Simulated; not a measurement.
Cohesive energy (eV/atom) of solids drawn from the class of elemental solids other than molecular ones, at two levels: PBE (plane waves, PAW), and PBEsol (plane waves, PAW).

| solid | PBE | PBEsol | shift (eV/atom) |
|---|---|---|---|
| hcp Os | 8.41 | 9.49 | +1.08 |
| hcp Sc | 4.12 | 4.54 | +0.42 |
| fcc Ca | 1.91 | 2.11 | +0.20 |
| hcp Mg | 1.50 | 1.71 | +0.21 |
| hcp Tc | 6.91 | 7.85 | +0.94 |
| hcp Ru | 6.76 | 7.77 | +1.01 |
| hcp Tl | 2.01 | 2.39 | +0.38 |
| fcc Al | 3.43 | 3.81 | +0.38 |
| fcc Pd | 3.71 | 4.44 | +0.73 |
| hcp Zr | 6.20 | 6.79 | +0.59 |

The shifts run from +0.20 eV/atom to +1.08 eV/atom, with a median of +0.50 eV/atom.

Over all 10 rows PBEsol is the larger in 10.

The program's runs of these crystals have no spin polarisation.

Spin–orbit coupling is left out, also for the solids with elements from indium on (hcp Os, hcp Tl); its size isn't shown.

Free atoms are spin-polarised, in the lowest state found; at levels without +SOC their spin–orbit coupling is left out. Each level is taken at its own relaxed cell. For hcp Tl, PBE's relaxed cell is about a tenth larger in volume than the measured one, an overestimate by the functional in the same hcp phase. The program's density-functional and Hartree–Fock values are scalar-relativistic unless marked +SOC, with PAW data made under PBE.
